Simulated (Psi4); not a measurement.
**H2SO2 (SMILES O=[SH2]=O) at PBE/cc-pVDZ (sweep point 1)**

Aim: the vertical ionisation energy of H2SO2 at PBE/cc-pVDZ (sweep point 1), from 2 runs. 

Program for the calculation: Psi4 1.11.

## 1. The molecule

H2SO2: 5 atoms, total charge 0, spin state singlet. SMILES: `O=[SH2]=O`. Geometry: relaxed at GFN2-xTB.

Bond lengths: O1–S2 1.425 Å, S2–O3 1.425 Å, S2–H4 1.399 Å, S2–H5 1.399 Å. Angles: O1–S2–O3 121.4°, O1–S2–H4 107.9°, O1–S2–H5 107.9°, O3–S2–H4 107.9°, O3–S2–H5 107.9°, H4–S2–H5 102.1°.

## 2. A single-point energy at PBE/cc-pVDZ (sweep point 1)

Contents of run.py:

```python
import psi4

psi4.set_memory(1600000000)
psi4.set_num_threads(1)
psi4.core.set_output_file('h2o2s.out', False)

molecule = psi4.geometry("""
0 1
O     -1.86400695     0.52122426     1.97183472
S      0.02537902    -0.02672073     0.13282885
O      2.39887503    -1.08901137     0.83291569
H     -1.05563881    -1.59147065    -1.70326685
H      0.49539170     2.18597849    -1.23431241
units bohr
symmetry c1
""")

psi4.set_options({
    'basis': 'cc-pVDZ',
    'puream': True,
    'scf_type': 'pk',
    'dft_radial_points': 99,
    'dft_spherical_points': 590,
})

E = psi4.energy('pbe')
print(f'total energy {E:.8f} hartree = {E * 27.211386:.5f} eV')
for k, v in sorted(psi4.core.scalar_variables().items()):
    print(f'{k:45s} {v:18.10f}')
```

On the command line:

```sh
python run.py
```

h2o2s.out, shortened:

```text
[...]
  Running in c1 symmetry.
[...]
  Nuclear repulsion =  128.453435959116547
[...]
  Multiplicity = 1
[...]
  Nalpha       = 17
  Nbeta        = 17
[...]
    Number of basis functions: 56
[...]
   @RKS iter   1:  -549.09176901077865    6.72073e-01   1.62684e-02 DIIS/ADIIS
[...]
   @RKS iter  10:  -549.40793413950394   -4.83021e-09   6.05723e-08 DIIS
[...]
    Orbital Energies [Eh]
    ---------------------
    Doubly Occupied:
       1A    -88.279990     2A    -18.765796     3A    -18.765782
       4A     -7.869061     5A     -5.890523     6A     -5.889494
       7A     -5.888837     8A     -1.047585     9A     -0.943311
      10A     -0.639799    11A     -0.509974    12A     -0.445032
      13A     -0.404615    14A     -0.301529    15A     -0.288958
      16A     -0.275499    17A     -0.266028
[...]
  @RKS Final Energy:  -549.40793413950394
   => Energetics <=
    Nuclear Repulsion Energy =            128.4534359591165469
    One-Electron Energy =               -1011.9644797922992439
    Two-Electron Energy =                 377.5105851032599276
    DFT Exchange-Correlation Energy =     -43.4074754095811883
    Empirical Dispersion Energy =           0.0000000000000000
    VV10 Nonlocal Energy =                  0.0000000000000000
    Total Energy =                       -549.4079341395039364
[...]
 Multipole Moments:
 ------------------------------------------------------------------------------------
     Multipole            Electronic (a.u.)      Nuclear  (a.u.)        Total (a.u.)
 ------------------------------------------------------------------------------------
 L = 1.  Multiply by 2.5417464519 to convert [e a0] to [Debye]
 Dipole X            :          0.1999010           -0.4111230           -0.2112221
 Dipole Y            :         -0.2116027            0.4362153            0.2246126
 Dipole Z            :          1.0475623           -2.1556109           -1.1080486
 Magnitude           :                                                    1.1501466
[...]
```

On the terminal:

```text
total energy -549.40793414 hartree = -14950.15137 eV
CURRENT ENERGY                                   -549.4079341395
CURRENT REFERENCE ENERGY                         -549.4079341395
DD SOLVATION ENERGY                                 0.0000000000
DFT FUNCTIONAL TOTAL ENERGY                      -549.4079341395
DFT TOTAL ENERGY                                 -549.4079341395
DFT VV10 ENERGY                                     0.0000000000
DFT XC ENERGY                                     -43.4074754096
GRID ELECTRONS ALPHA                               17.0000001243
GRID ELECTRONS BETA                                17.0000001243
GRID ELECTRONS TOTAL                               34.0000002486
NUCLEAR REPULSION ENERGY                          128.4534359591
ONE-ELECTRON ENERGY                             -1011.9644797923
PCM POLARIZATION ENERGY                             0.0000000000
PE ENERGY                                           0.0000000000
SCF ITERATION ENERGY                             -549.4079341395
SCF ITERATIONS                                     10.0000000000
SCF TOTAL ENERGY                                 -549.4079341395
TWO-ELECTRON ENERGY                               377.5105851033
XC GRID RADIAL POINTS                              99.0000000000
XC GRID SPHERICAL POINTS                          590.0000000000
XC GRID TOTAL POINTS                           276606.0000000000
```

Wall time 7.8 s (1 thread of Intel Xeon Platinum 8488C (Sapphire Rapids), shared host); peak memory 0.75 GiB.

## 3. The doublet cation, same level

Contents of calc.py:

```python
import psi4

psi4.set_memory('1600 MB')
psi4.set_num_threads(1)
psi4.set_output_file('psi4.out', False)

molecule = psi4.geometry("""
1 2
O     -1.86400695     0.52122426     1.97183472
S      0.02537902    -0.02672073     0.13282885
O      2.39887503    -1.08901137     0.83291569
H     -1.05563881    -1.59147065    -1.70326685
H      0.49539170     2.18597849    -1.23431241
units bohr
symmetry c1
""")

psi4.set_options({
    'basis': 'cc-pVDZ',
    'reference': 'uks',
    'puream': True,
    'scf_type': 'pk',
    'dft_radial_points': 99,
    'dft_spherical_points': 590,
    'maxiter': 150,
})

result, w = psi4.energy('PBE', return_wfn=True)
print('E =', round(result, 9))
```

On the command line:

```sh
python calc.py
```

psi4.out, shortened:

```text
[...]
  Running in c1 symmetry.
[...]
  Nuclear repulsion =  128.453435959116547
[...]
  Multiplicity = 2
[...]
  Nalpha       = 17
  Nbeta        = 16
[...]
    Number of basis functions: 56
[...]
   @UKS iter   1:  -548.77187983895135    9.91962e-01   1.33936e-02 ADIIS/DIIS
[...]
   @UKS iter  10:  -548.99941046223762   -1.49554e-08   2.95925e-07 DIIS
[...]
   @S^2 Observed:                7.534360989E-01
[...]
    Orbital Energies [Eh]
    ---------------------
    Alpha Occupied:
       1A    -88.575969     2A    -19.098622     3A    -19.098607
       4A     -8.171507     5A     -6.192404     6A     -6.191332
       7A     -6.190534     8A     -1.367901     9A     -1.266887
      10A     -0.953068    11A     -0.824534    12A     -0.748569
      13A     -0.706742    14A     -0.618215    15A     -0.606689
      16A     -0.591328    17A     -0.580275
    Alpha Virtual:
      18A     -0.304710    19A     -0.269499    20A     -0.262875
      21A     -0.239028    22A      0.024704    23A      0.062038
      24A      0.100580    25A      0.153141    26A      0.177315
[...]
  @UKS Final Energy:  -548.99941046223762
   => Energetics <=
    Nuclear Repulsion Energy =            128.4534359591165469
    One-Electron Energy =               -1001.5278784204858766
    Two-Electron Energy =                 367.0942522758110726
    DFT Exchange-Correlation Energy =     -43.0192202766793699
    Empirical Dispersion Energy =           0.0000000000000000
    VV10 Nonlocal Energy =                  0.0000000000000000
    Total Energy =                       -548.9994104622376199
[...]
 Multipole Moments:
 ------------------------------------------------------------------------------------
     Multipole            Electronic (a.u.)      Nuclear  (a.u.)        Total (a.u.)
 ------------------------------------------------------------------------------------
 L = 1.  Multiply by 2.5417464519 to convert [e a0] to [Debye]
 Dipole X            :          0.0958543           -0.4111230           -0.3152687
 Dipole Y            :         -0.1015482            0.4362153            0.3346671
 Dipole Z            :          0.5023464           -2.1556109           -1.6532645
 Magnitude           :                                                    1.7160069
[...]
```

Standard output:

```text
E = -548.999410462
```

Run time: 9.9 s. Hardware: 1 thread of Intel Xeon Platinum 8488C (Sapphire Rapids), shared host; peak memory 0.76 GiB.

## 4. What came out

At PBE/cc-pVDZ (sweep point 1):

```
                                          quantity          value
                       singlet H2SO2: total energy  -549.40793 Eh
                      singlet H2SO2: dipole moment         2.92 D
                        singlet H2SO2: HOMO energy       -7.24 eV
                        singlet H2SO2: LUMO energy       -1.00 eV
                      singlet H2SO2: HOMO–LUMO gap        6.24 eV
                      doublet cation: total energy  -548.99941 Eh
doublet cation: HOMO energy (highest over α and β)      -15.58 eV
 doublet cation: LUMO energy (lowest over α and β)      -15.01 eV
                              doublet cation: ⟨S²⟩          0.753
vertical ionisation energy (to the doublet cation)      11.116 eV
```

Removing an electron at fixed nuclei costs 11.12 eV (1073 kJ/mol). −ε(HOMO) before ionisation, 7.24 eV, is 3.88 eV below this ionisation energy.
